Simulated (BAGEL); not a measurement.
# A workflow on CH3BF (SMILES C[B]F)

Aim: a geometry optimisation (UHF/def2-SVP), then a single-point energy of CH3BF. 

The results are computed with BAGEL 1.2.2.

2 further runs of the same task are left out: 2 that didn't finish.

**1. Starting point**

CH3BF: 6 atoms, total charge 0, spin state doublet. SMILES: `C[B]F`. The coordinates come from a PBE0-D4/def2-TZVP relaxation. The run starts from this shape.

Bond lengths: C1–B2 1.554 Å, B2–F3 1.311 Å, C1–H4 1.094 Å, C1–H5 1.095 Å, C1–H6 1.094 Å. Angles: C1–B2–F3 123.9°, B2–C1–H4 109.5°, B2–C1–H5 112.9°, B2–C1–H6 109.7°, H4–C1–H5 109.3°, H4–C1–H6 105.8°, H5–C1–H6 109.3°.

**2. A structure relaxation at UHF/def2-SVP (density fitting with AutoAux, Cartesian functions) (run 1)**

Contents of hf.json:

```json
{ "bagel": [

{
  "title": "molecule",
  "basis": "svp",
  "df_basis": "def2-svp-autoaux.json",
  "cartesian": true,
  "geometry": [
    { "atom": "C", "xyz": [ -0.57390982,  0.58675996, -0.32824543 ] },
    { "atom": "B", "xyz": [  0.54310729, -2.01747161,  0.44503050 ] },
    { "atom": "F", "xyz": [  2.80926686, -2.32228443,  1.39707452 ] },
    { "atom": "H", "xyz": [ -2.31207991,  0.93673724,  0.73604833 ] },
    { "atom": "H", "xyz": [  0.74304031,  2.15164217, -0.01814137 ] },
    { "atom": "H", "xyz": [ -1.12986725,  0.54405215, -2.31907190 ] }
  ]
},
{
  "title": "optimize",
  "maxiter": 40,
  "method": [
    {
      "title": "uhf",
      "nopen": 1
    }
  ]
}

]}
```

The basis set def2-SVP is read from a file made from the Basis Set Exchange's data (not shown).

On the command line:

```sh
$ BAGEL_NUM_THREADS=1 BAGEL hf.json > hf.out
```

The log of the run:

```text
* using 1 threads per process

  ===============================================================
  ===============================================================

  Cartesian basis functions are used
  *** Geometry ***

  { "atom" : "C", "xyz" : [     -0.573910,      0.586760,     -0.328245 ] },
  { "atom" : "B", "xyz" : [      0.543107,     -2.017472,      0.445030 ] },
  { "atom" : "F", "xyz" : [      2.809267,     -2.322284,      1.397075 ] },
  { "atom" : "H", "xyz" : [     -2.312080,      0.936737,      0.736048 ] },
  { "atom" : "H", "xyz" : [      0.743040,      2.151642,     -0.018141 ] },
  { "atom" : "H", "xyz" : [     -1.129867,      0.544052,     -2.319072 ] },

  Number of auxiliary basis functions:      444

  Since a DF basis is specified, we compute 2- and 3-index integrals:
    o Being stored without compression. Storage requirement is 0.013 GB

  Number of basis functions:       60
  Number of electrons      :       23

    * METHOD: MOLECULE                             0.19

    o Connectivitiy analysis
       bond:       0     1     bond length    2.9373 bohr
       bond:       0     3     bond length    2.0680 bohr
       bond:       0     4     bond length    2.0687 bohr
       bond:       0     5     bond length    2.0674 bohr
       bond:       1     2     bond length    2.4768 bohr
      Nonredundant internal coordinate generated (dim = 12)
    * Use approximate Hessian for optimization

  *** Open-shell HF ***

  === Nuclear Repulsion ===
    57.5849339495

      * DIIS with orbital gradients will be used.

  === UHF iteration (svp) ===
      0       -144.82733693          0.29914218           0.06
      1       -131.78810397          0.27354100           0.06
      2       -126.19074781          0.35726419           0.06
      3       -160.59028255          0.19589931           0.06
      4       -162.63191586          0.10882320           0.06
      5       -163.42290210          0.04681566           0.06
      6       -163.58536277          0.01972610           0.06
      7       -163.61581249          0.00321354           0.06
      8       -163.61703580          0.00094979           0.06
      9       -163.61723383          0.00042087           0.06
     10       -163.61728972          0.00013905           0.06
     11       -163.61730370          0.00003643           0.06
     12       -163.61730589          0.00001148           0.06
     13       -163.61730638          0.00000520           0.06
     14       -163.61730649          0.00000273           0.06
     15       -163.61730652          0.00000157           0.06
     16       -163.61730652          0.00000089           0.06
     17       -163.61730652          0.00000053           0.06
     18       -163.61730652          0.00000020           0.06
     19       -163.61730652          0.00000008           0.06
     20       -163.61730652          0.00000004           0.06
     21       -163.61730652          0.00000002           0.06
     22       -163.61730652          0.00000001           0.06
     23       -163.61730652          0.00000001           0.06
    * SCF iteration converged.

    * S^2 (UHF) is 0.7524

    * Permanent dipole moment:
           (    0.346178,    -0.386060,     0.186547) a.u.

  * Gradient computed with                              0.75

  === Convergence status ===

                         Maximum     Tolerance   Converged?
  * Gradient            0.008021      0.000300           No
  * Displacement        0.008333      0.001200           No
  * Energy change    -163.617307      0.000001           No

  *** Geometry optimization started ***
     iter         energy               grad rms       time

      1       -163.61730652          0.00348054        2.27
      2       -163.61741266          0.00194914        1.61
      3       -163.61746765          0.00034797        1.67
      4       -163.61747039          0.00017298        1.52
      5       -163.61747225          0.00010409        1.47
      6       -163.61747260          0.00001600        1.52

  *** Geometry ***

  { "atom" : "C", "xyz" : [     -0.582057,      0.595435,     -0.332609 ] },
  { "atom" : "B", "xyz" : [      0.549620,     -2.036243,      0.449983 ] },
  { "atom" : "F", "xyz" : [      2.809913,     -2.320800,      1.397286 ] },
  { "atom" : "H", "xyz" : [     -2.310060,      0.955612,      0.743235 ] },
  { "atom" : "H", "xyz" : [      0.746879,      2.146449,     -0.018532 ] },
  { "atom" : "H", "xyz" : [     -1.125224,      0.558815,     -2.326346 ] },

    * METHOD: OPTIMIZE                            10.06

  ===============================================================
```

It took 11 s on 1 thread of Arm Neoverse N1, shared host.

Steps, from the record of the run:

| step | energy from the first frame kept (eV) | largest force (eV/Å) |
| --- | --- | --- |
| 0 | 0.0000 | 0.5708 |
| 1 | -0.0029 | 0.3073 |
| 2 | -0.0044 | 0.0629 |
| 3 | -0.0045 | 0.0314 |
| 4 | -0.0045 | 0.0159 |
| 5 | -0.0045 | 0.0021 |

After the run. Bond lengths: C1–B2 1.571 Å, B2–F3 1.306 Å, C1–H4 1.094 Å, C1–H5 1.094 Å, C1–H6 1.094 Å. Angles: C1–B2–F3 123.5°, B2–C1–H4 109.6°, B2–C1–H5 112.3°, B2–C1–H6 109.8°, H4–C1–H5 109.1°, H4–C1–H6 106.6°, H5–C1–H6 109.2°.

**3. A single-point energy at ROHF/def2-SVP (density fitting with AutoAux, Cartesian functions) (run 2)**

Contents of hf.json:

```json
{ "bagel" : [

{
  "title" : "molecule",
  "basis" : "svp",
  "df_basis" : "def2-svp-autoaux.json",
  "cartesian" : "true",
  "geometry" : [
    { "atom" : "C", "xyz" : [ -0.58205643,  0.59543569, -0.33260881 ] },
    { "atom" : "B", "xyz" : [  0.54961928, -2.03624226,  0.44998347 ] },
    { "atom" : "F", "xyz" : [  2.80991314, -2.32079911,  1.39728617 ] },
    { "atom" : "H", "xyz" : [ -2.31005980,  0.95561182,  0.74323495 ] },
    { "atom" : "H", "xyz" : [  0.74687835,  2.14644920, -0.01853254 ] },
    { "atom" : "H", "xyz" : [ -1.12522419,  0.55881469, -2.32634546 ] }
  ]
},
{ "title" : "rohf", "nopen" : 1 },
{ "title" : "print", "file" : "orbitals.molden", "orbitals" : "true" }

]}
```

The basis set def2-SVP is read from a file made from the Basis Set Exchange's data (not shown).

On the command line:

```sh
$ BAGEL_NUM_THREADS=1 BAGEL hf.json > hf.out
```

The log of the run:

```text
* using 1 threads per process

  ===============================================================
  ===============================================================

  Cartesian basis functions are used
  *** Geometry ***

  { "atom" : "C", "xyz" : [     -0.582056,      0.595436,     -0.332609 ] },
  { "atom" : "B", "xyz" : [      0.549619,     -2.036242,      0.449983 ] },
  { "atom" : "F", "xyz" : [      2.809913,     -2.320799,      1.397286 ] },
  { "atom" : "H", "xyz" : [     -2.310060,      0.955612,      0.743235 ] },
  { "atom" : "H", "xyz" : [      0.746878,      2.146449,     -0.018533 ] },
  { "atom" : "H", "xyz" : [     -1.125224,      0.558815,     -2.326345 ] },

  Number of auxiliary basis functions:      444

  Since a DF basis is specified, we compute 2- and 3-index integrals:
    o Being stored without compression. Storage requirement is 0.013 GB

  Number of basis functions:       60
  Number of electrons      :       23

    * METHOD: MOLECULE                             0.20

  *** Open-shell HF ***

  === Nuclear Repulsion ===
    57.4974053270

      * DIIS with orbital gradients will be used.

  === ROHF iteration (svp) ===
      0       -144.84527381          0.29932339           0.07
      1       -131.78673211          0.27319342           0.07
      2       -126.13171046          0.35661695           0.07
      3       -160.59235933          0.19607739           0.07
      4       -162.64774065          0.10862303           0.07
      5       -163.42741690          0.04631956           0.07
      6       -163.58260703          0.02071285           0.06
      7       -163.61484882          0.00367345           0.07
      8       -163.61621594          0.00106091           0.07
      9       -163.61637787          0.00042869           0.07
     10       -163.61641479          0.00012126           0.07
     11       -163.61641998          0.00002674           0.07
     12       -163.61642179          0.00000959           0.07
     13       -163.61642248          0.00000512           0.07
     14       -163.61642277          0.00000338           0.06
     15       -163.61642282          0.00000171           0.06
     16       -163.61642289          0.00000080           0.07
     17       -163.61642288          0.00000029           0.07
     18       -163.61642289          0.00000010           0.07
     19       -163.61642288          0.00000004           0.07
     20       -163.61642288          0.00000002           0.07
     21       -163.61642288          0.00000001           0.06
     22       -163.61642288          0.00000001           0.07
    * SCF iteration converged.

    * S^2 (ROHF) is 0.7500

    * Permanent dipole moment:
           (    0.330121,    -0.363537,     0.177347) a.u.

    * METHOD: ROHF                                 1.51

    * METHOD: PRINT                                0.02

  ===============================================================
```

Run time: 1.9 s. Hardware: 1 thread of Arm Neoverse N1, shared host.

**4. Results**

| quantity | value |
| --- | --- |
| run 1, UHF/def2-SVP: total energy at the end | -163.61747 Eh |
| run 2, ROHF/def2-SVP: total energy | -163.61642 Eh |
| run 2, ROHF/def2-SVP: dipole moment | 1.33 D |
| run 2, ROHF/def2-SVP: ⟨S²⟩ | 0.750 |

The optimisation (run 1, UHF/def2-SVP) took 6 steps and changed the energy by -0.005 eV.
